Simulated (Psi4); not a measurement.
# B3LYP/def2-SV(P) (sweep point 1) run of NOF (nitrosyl fluoride)

Aim: the vertical ionisation energy of NOF (nitrosyl fluoride) at B3LYP/def2-SV(P) (sweep point 1), from 2 runs. 

Program for the calculation: Psi4 1.11.

### 1 Starting point

NOF has 3 atoms, charge 0, and is taken as a singlet. SMILES: `O=NF`. The coordinates come from a GFN2-xTB relaxation.

Bond lengths: O1–N2 1.139 Å, N2–F3 1.492 Å. Angles: O1–N2–F3 111.3°.

### 2 A single-point energy at B3LYP/def2-SV(P) (sweep point 1)

Contents of input.inp:

```
memory 1.6 GB

molecule m {
  0 1
  O      1.66530225     0.45933573     0.96725632
  N      0.27829997    -0.91016769     0.05497213
  F     -1.94362111     0.45085086    -1.02224735
  units au
  symmetry c1
}

set basis def2-SV(P)
set puream true
set scf_type pk
set dft_radial_points 99
set dft_spherical_points 590

E = energy("b3lyp")
print_variables()
```

Command:

```console
$ psi4 -n 1 input.inp input.out
```

input.out:

```text
[...]
  Running in c1 symmetry.
[...]
  Nuclear repulsion =   65.836732049838020
[...]
  Multiplicity = 1
[...]
  Nalpha       = 12
  Nbeta        = 12
[...]
    Number of basis functions: 42
[...]
   @RKS iter   1:  -229.46416307944227   -3.08667e-01   1.02802e-02 ADIIS/DIIS
[...]
   @RKS iter   9:  -229.52624645229844   -1.16916e-09   1.43882e-07 DIIS
[...]
    Orbital Energies [Eh]
    ---------------------
    Doubly Occupied:
       1A    -24.688336     2A    -19.290052     3A    -14.562635
       4A     -1.300391     5A     -1.145114     6A     -0.702764
       7A     -0.588026     8A     -0.564637     9A     -0.546325
      10A     -0.405417    11A     -0.394441    12A     -0.339326
[...]
  @RKS Final Energy:  -229.52624645229844
   => Energetics <=
    Nuclear Repulsion Energy =             65.8367320498380195
    One-Electron Energy =                -446.6980419337427861
    Two-Electron Energy =                 172.1920547528149541
    DFT Exchange-Correlation Energy =     -20.8569913212086391
    Empirical Dispersion Energy =           0.0000000000000000
    VV10 Nonlocal Energy =                  0.0000000000000000
    Total Energy =                       -229.5262464522984374
[...]
 Multipole Moments:
 ------------------------------------------------------------------------------------
     Multipole            Electronic (a.u.)      Nuclear  (a.u.)        Total (a.u.)
 ------------------------------------------------------------------------------------
 L = 1.  Multiply by 2.5417464519 to convert [e a0] to [Debye]
 Dipole X            :         -0.5738776            1.0280149            0.4541373
 Dipole Y            :          0.0623293           -0.1911438           -0.1288145
 Dipole Z            :         -0.0000000            0.0000000           -0.0000000
 Magnitude           :                                                    0.4720528
[...]
```

Wall time 3.3 s (1 thread of AMD EPYC 9R45 (Zen 5), shared host); peak memory 0.4 GiB.

### 3 The doublet cation

Contents of fno.dat:

```
memory 1600 MB

molecule mol {
  1 2
  O      1.66530225     0.45933573     0.96725632
  N      0.27829997    -0.91016769     0.05497213
  F     -1.94362111     0.45085086    -1.02224735
  units bohr
  symmetry c1
}

set basis def2-SV(P)
set reference uks
set puream true
set scf_type pk
set dft_radial_points 99
set dft_spherical_points 590
set maxiter 150

result, w = energy("b3lyp", return_wfn=True)
```

Command:

```console
$ psi4 -i fno.dat -o fno.out -n 1
```

fno.out:

```text
[...]
  Running in c1 symmetry.
[...]
  Nuclear repulsion =   65.836732049838020
[...]
  Multiplicity = 2
[...]
  Nalpha       = 12
  Nbeta        = 11
[...]
    Number of basis functions: 42
[...]
   @UKS iter   1:  -228.97600453335644    1.79492e-01   9.82004e-03 DIIS/ADIIS
[...]
   @UKS iter  11:  -229.04924323374837   -4.13017e-08   7.14685e-07 DIIS
[...]
   @S^2 Observed:                7.655777808E-01
[...]
    Orbital Energies [Eh]
    ---------------------
    Alpha Occupied:
       1A    -25.126887     2A    -19.734449     3A    -14.983244
       4A     -1.709141     5A     -1.559843     6A     -1.102095
       7A     -0.997005     8A     -0.950035     9A     -0.949452
      10A     -0.796896    11A     -0.790573    12A     -0.770700
    Alpha Virtual:
      13A     -0.517264    14A     -0.405846    15A     -0.026699
      16A      0.171631    17A      0.309631    18A      0.321876
      19A      0.346877    20A      0.497812    21A      0.538726
      22A      0.566730    23A      0.799468    24A      0.820487
      25A      0.863640    26A      0.899587    27A      1.188592
[...]
  @UKS Final Energy:  -229.04924323374837
   => Energetics <=
    Nuclear Repulsion Energy =             65.8367320498380195
    One-Electron Energy =                -437.1594130575717259
    Two-Electron Energy =                 162.7390075088481183
    DFT Exchange-Correlation Energy =     -20.4655697348627861
    Empirical Dispersion Energy =           0.0000000000000000
    VV10 Nonlocal Energy =                  0.0000000000000000
    Total Energy =                       -229.0492432337483706
[...]
 Multipole Moments:
 ------------------------------------------------------------------------------------
     Multipole            Electronic (a.u.)      Nuclear  (a.u.)        Total (a.u.)
 ------------------------------------------------------------------------------------
 L = 1.  Multiply by 2.5417464519 to convert [e a0] to [Debye]
 Dipole X            :         -0.4140532            1.0280149            0.6139617
 Dipole Y            :         -0.0941563           -0.1911438           -0.2853001
 Dipole Z            :         -0.0000000            0.0000000           -0.0000000
 Magnitude           :                                                    0.6770119
[...]
```

It took 5.1 s on 1 thread of AMD EPYC 9R45 (Zen 5), shared host; peak memory 0.4 GiB.

### 4 What came out

At B3LYP/def2-SV(P) (sweep point 1):

| quantity | value |
| --- | --- |
| singlet NOF: total energy | -229.52625 Eh |
| singlet NOF: dipole moment | 1.20 D |
| singlet NOF: HOMO energy | -9.23 eV |
| singlet NOF: LUMO energy | -3.51 eV |
| singlet NOF: HOMO–LUMO gap | 5.72 eV |
| doublet cation: total energy | -229.04924 Eh |
| doublet cation: HOMO energy (highest over α and β) | -20.94 eV |
| doublet cation: LUMO energy (lowest over α and β) | -16.71 eV |
| doublet cation: ⟨S²⟩ | 0.766 |
| vertical ionisation energy (to the doublet cation) | 12.980 eV |

**Reading.** Removing an electron at fixed nuclei costs 12.98 eV (1252 kJ/mol). −ε(HOMO) before ionisation, 9.23 eV, is 3.75 eV below this ionisation energy.
